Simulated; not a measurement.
**C2H3N3S: harmonic frequencies at the relaxed geometry, by script**

Aim: harmonic frequencies at the relaxed geometry, for C2H3N3S, run from a script.

All numbers are computed with an electronic-structure code, driven from Python. Level of theory: Hartree-Fock/cc-pVDZ.

**1. Starting point**

Bond lengths: S1–C2 1.735 Å, C2–N3 1.366 Å, N3–C4 1.312 Å, C4–N5 1.359 Å, C2–N6 1.336 Å, N5–N6 1.343 Å, S1–H7 1.338 Å, C4–H8 1.080 Å, N5–H9 1.014 Å. Angles: S1–C2–N3 123.5°, S1–C2–N6 121.3°, N3–C2–N6 115.1°, C2–S1–H7 95.7°, C2–N3–C4 103.0°, N3–C4–N5 109.5°, N3–C4–H8 127.0°, N5–C4–H8 123.6°, C4–N5–N6 111.2°, C4–N5–H9 129.3°, N6–N5–H9 119.5°, C2–N6–N5 101.3°.

The script holds or builds the structure itself.

**2. The code**

Contents of run_freq.py:

```python
'''Harmonic frequencies of C2H3N3S at its relaxed geometry.'''

import itertools
import warnings

import dft as az
from ase import Atoms
from ase.data import atomic_numbers, covalent_radii
from ase.thermochemistry import IdealGasThermo
import numpy as np

warnings.simplefilter('ignore', az.DeckWarning)

atoms = Atoms(['S', 'C', 'N', 'C', 'N', 'N', 'H', 'H', 'H'], positions=[
    (2.5299, 0.408, -0.049),
    (0.8088, 0.2151, 0.0502),
    (0.0001, 1.0245, 0.7973),
    (-1.1944, 0.5261, 0.5825),
    (-1.097, -0.5365, -0.2585),
    (0.1788, -0.7576, -0.6154),
    (2.7316, -0.6217, -0.8796),
    (-2.1292, 0.8797, 0.9931),
    (-1.8287, -1.1378, -0.6205),
])
molecule = az.Crystal.molecule_from_ase(atoms)

setup = (
    molecule.calculation()
    .basis(gaussian='cc-pVDZ')
    .functional('hf')
)
symbols = [site.symbol for site in molecule.cartesian_sites]
start = np.array([site.position_ang for site in molecule.cartesian_sites], dtype=float)
rep = setup.relax(force_tolerance=0.003).run(threads=1, pin='off').report
end = np.array(rep['positions_ang'])

# pairs closer than 1.2 times the sum of covalent radii, before or after
radius = [covalent_radii[atomic_numbers[s]] for s in symbols]
span = lambda where, i, j: np.linalg.norm(where[i] - where[j])
bonded = [(i, j) for i, j in itertools.combinations(range(len(symbols)), 2) if min(span(start, i, j), span(end, i, j)) < 1.2 * (radius[i] + radius[j])]
print('pair        before    after (A)')
for i, j in bonded:
    print(f'{symbols[i]}{i}-{symbols[j]}{j}'.ljust(10), f'{span(start, i, j):8.4f} {span(end, i, j):8.4f}')
for first, second in list(itertools.combinations(bonded, 2)):
    shared = set(first) & set(second)
    if shared and symbols[(j := shared.pop())] != 'H':
        i, k = sorted((set(first) | set(second)) - {j})
        u, v = end[i] - end[j], end[k] - end[j]
        angle = np.degrees(np.arccos(np.clip(u @ v / np.linalg.norm(u) / np.linalg.norm(v), -1, 1)))
        print(f'final angle {symbols[i]}{i}-{symbols[j]}{j}-{symbols[k]}{k}: {angle:.2f} deg')

# same settings at the minimum
minimum = az.Crystal.molecule()
for symbol, place in zip(symbols, end):
    minimum = minimum.atom(symbol, place.tolist())
vibrating = (
    minimum.calculation()
    .basis(gaussian='cc-pVDZ')
    .functional('hf')
    .phonons(temperatures=(200, 600, 100))
)
vib = vibrating.run(threads=1, pin='off').report['vibrations']
sums = vib['harmonic_sums']
modes = [m['omega_inv_cm'] for m in sums['modes_at_gamma'] if m['rigid_motion'] == 'no']
print('frequencies (1/cm):', ' '.join(f'{w:.0f}' for w in modes))
print('imaginary modes:', sum(w < 0 for w in modes), ' zero-point energy:', round(sums['zero_point_energy_ev'], 4), 'eV')
# rigid rotor and ideal gas, symmetry number taken as one
gas = IdealGasThermo(vib_energies=[w / 8065.544 for w in modes if w > 0], geometry='linear' if len(modes) == 3 * len(symbols) - 5 else 'nonlinear',
                     atoms=Atoms(symbols, positions=end), symmetrynumber=1, spin=0.0)
print(f'H(298 K) - E = {gas.get_enthalpy(298.15, verbose=False):.4f} eV')
print(f'S(298 K, 1 bar) = {96485.33 * gas.get_entropy(298.15, 1e5, verbose=False):.1f} J/(mol K) with symmetry number 1')
```

**3. The input behind the calls**

The package turns the script's settings into the engine's input (first run):

```yaml
crystal:
  periodic: [false, false, false]
  atoms:
    - { symbol: S, position_ang: [2.5299, 0.408, -0.049] }
    - { symbol: C, position_ang: [0.8088, 0.2151, 0.0502] }
    - { symbol: "N", position_ang: [0.0001, 1.0245, 0.7973] }
    - { symbol: C, position_ang: [-1.1944, 0.5261, 0.5825] }
    - { symbol: "N", position_ang: [-1.097, -0.5365, -0.2585] }
    - { symbol: "N", position_ang: [0.1788, -0.7576, -0.6154] }
    - { symbol: H, position_ang: [2.7316, -0.6217, -0.8796] }
    - { symbol: H, position_ang: [-2.1292, 0.8797, 0.9931] }
    - { symbol: H, position_ang: [-1.8287, -1.1378, -0.6205] }
basis:
  gaussian:
    orbitals: cc-pVDZ
hamiltonian:
  xc: hf
relax:
  f_tol: 0.003
```

**4. Launch**

Run with:

```bash
> python run_freq.py
```

Output:

```text
pair        before    after (A)
S0-C1        1.7347   1.7626
S0-H6        1.3382   1.3376
C1-N2        1.3665   1.3559
C1-N5        1.3364   1.2956
N2-C3        1.3120   1.3005
C3-N4        1.3586   1.3274
C3-H7        1.0805   1.0776
N4-N5        1.3431   1.3449
N4-H8        1.0139   0.9965
final angle C1-S0-H6: 95.37 deg
final angle S0-C1-N2: 120.42 deg
final angle S0-C1-N5: 124.33 deg
final angle N2-C1-N5: 115.25 deg
final angle C1-N2-C3: 102.25 deg
final angle C1-N5-N4: 102.17 deg
final angle N2-C3-N4: 110.50 deg
final angle N2-C3-H7: 126.04 deg
final angle N4-C3-H7: 123.46 deg
final angle C3-N4-N5: 109.83 deg
final angle C3-N4-H8: 129.44 deg
final angle N5-N4-H8: 120.72 deg
frequencies (1/cm): 244 277 308 523 545 720 819 1005 1021 1079 1084 1181 1260 1379 1447 1583 1635 1737 2878 3429 3906
imaginary modes: 0  zero-point energy: 1.7395 eV
H(298 K) - E = 1.8997 eV
S(298 K, 1 bar) = 305.7 J/(mol K) with symmetry number 1
```

Run time: 1.7 min. Hardware: 1 thread of Intel Xeon 6975P-C (Granite Rapids), shared host; peak memory 0.35 GiB.

**5. What changed from run to run**

The engine's inputs for the other runs:

Run 2, against run 1:

```diff
@@ -4,9 +4,9 @@
-    - { symbol: S, position_ang: [2.5299, 0.408, -0.049] }
-    - { symbol: C, position_ang: [0.8088, 0.2151, 0.0502] }
-    - { symbol: "N", position_ang: [0.0001, 1.0245, 0.7973] }
-    - { symbol: C, position_ang: [-1.1944, 0.5261, 0.5825] }
-    - { symbol: "N", position_ang: [-1.097, -0.5365, -0.2585] }
-    - { symbol: "N", position_ang: [0.1788, -0.7576, -0.6154] }
-    - { symbol: H, position_ang: [2.7316, -0.6217, -0.8796] }
-    - { symbol: H, position_ang: [-2.1292, 0.8797, 0.9931] }
-    - { symbol: H, position_ang: [-1.8287, -1.1378, -0.6205] }
+    - { symbol: S, position_ang: [2.5317963541757704, 0.4264568129791546, -0.034980144552993205] }
+    - { symbol: C, position_ang: [0.787488810422987, 0.18122770542098707, 0.027009316486393684] }
+    - { symbol: "N", position_ang: [0.005491738746145227, 0.9976737743233909, 0.7756721062627189] }
+    - { symbol: C, position_ang: [-1.1817524818566976, 0.5094255422802169, 0.5676874436321084] }
+    - { symbol: "N", position_ang: [-1.1189014140052485, -0.532541362579361, -0.2522314291207309] }
+    - { symbol: "N", position_ang: [0.15822161415293276, -0.7549371243125061, -0.610348779853828] }
+    - { symbol: H, position_ang: [2.772293746223308, -0.5948256193648569, -0.8645779489044206] }
+    - { symbol: H, position_ang: [-2.102093440775201, 0.879354590322446, 0.9888692420868295] }
+    - { symbol: H, position_ang: [-1.852644927083995, -1.1120343190694715, -0.5969998060360779] }
@@ -18,2 +18,5 @@
-relax:
-  f_tol: 0.003
+phonons:
+  temperatures:
+    t_min: 200.0
+    t_max: 600.0
+    t_step: 100.0
```

**6. The runs side by side**

The 2 runs, in the order started:

```csv
run,kind of run,energy from run 2 (eV),SCF cycles in all,CPU time (s)
1,relaxation,0.0000,73,15
2,phonons,0.0000,498,86
```

**7. Path of the relaxation of run 1**

The steps of the relaxation:

```csv
step,energy from step 1 (eV),largest force component (eV/Å)
1,0.0000,2.0003
2,-0.1069,0.9038
3,-0.1208,0.1219
4,-0.1195,0.1795
5,-0.1217,0.0188
6,-0.1217,0.0086
7,-0.1217,0.0019
```

Step 1 is the start. Step 4 was tried and not accepted.

Before: Bond lengths: S1–C2 1.735 Å, C2–N3 1.366 Å, N3–C4 1.312 Å, C4–N5 1.359 Å, C2–N6 1.336 Å, N5–N6 1.343 Å, S1–H7 1.338 Å, C4–H8 1.080 Å, N5–H9 1.014 Å. Angles: S1–C2–N3 123.5°, S1–C2–N6 121.3°, N3–C2–N6 115.1°, C2–S1–H7 95.7°, C2–N3–C4 103.0°, N3–C4–N5 109.5°, N3–C4–H8 127.0°, N5–C4–H8 123.6°, C4–N5–N6 111.2°, C4–N5–H9 129.3°, N6–N5–H9 119.5°, C2–N6–N5 101.3°.

After: Bond lengths: S1–C2 1.763 Å, C2–N3 1.356 Å, N3–C4 1.300 Å, C4–N5 1.327 Å, C2–N6 1.296 Å, N5–N6 1.345 Å, S1–H7 1.338 Å, C4–H8 1.078 Å, N5–H9 0.997 Å. Angles: S1–C2–N3 120.4°, S1–C2–N6 124.3°, N3–C2–N6 115.3°, C2–S1–H7 95.4°, C2–N3–C4 102.2°, N3–C4–N5 110.5°, N3–C4–H8 126.0°, N5–C4–H8 123.5°, C4–N5–N6 109.8°, C4–N5–H9 129.4°, N6–N5–H9 120.7°, C2–N6–N5 102.2°.

**8. Vibrations**

Frequencies (cm⁻¹; negative: imaginary): 244, 277, 308, 523, 545, 720, 819, 1005, 1021, 1079, 1084, 1181, 1260, 1379, 1447, 1583, 1635, 1737, 2878, 3429, 3906.

**9. What came out**

```
                             quantity        value
                        runs compared            2
     moves of the relaxation of run 1            5
               energy gained in run 1     0.122 eV
last largest force component of run 1  0.0019 eV/Å
                    highest frequency    3906 cm⁻¹
                      imaginary modes            0
                    zero-point energy     1.740 eV
```

In words: In CPU time, run 2 (phonons) cost about 5.8 times as much as run 1 (relaxation). Run 1: After 5 moves the largest shift is 0.051 Å, of atom 7 (H). All frequencies are real, so the geometry is a minimum. The values are harmonic; measured fundamentals also hold anharmonic shifts, mostly downward for stretches. The frequencies are harmonic and unscaled, in a modest basis. The entropy takes a symmetry number of 1; a symmetric molecule's is lower by R ln(sigma).
